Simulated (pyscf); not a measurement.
Thermochemistry of product channels of H₂Ga–AsH₂ + SiH₄ on the singlet surface, in kJ/mol, from ωB97M-D3(BJ)/def2-TZVP energies (ideal gas, 1 atm, RRHO with modes under 100 cm⁻¹ raised to 100, one conformer, R ln 2 for chiral ones without a mode under 150 cm⁻¹). Structures and frequencies: ωB97X-D3(BJ)/def2-SVP in PySCF.

```csv
products,ΔE,ΔH(298 K),ΔG(298 K),ΔG(600 K)
H₃Si–GaH–AsH₂ + H₂,+6.6,+3.6,+7.4,+8.6
H₃Si–AsH–GaH₂ + H₂,-12.9,-16.3,-7.5,-0.7
```

The conformer of H₃Si–AsH–GaH₂ used here is folded at As, with a close Si···Ga contact beyond the bonds drawn, and its energies hold for that shape. These are energies of the channels, which say nothing of barriers. Elements up to Kr have no core potential and no relativistic terms here.
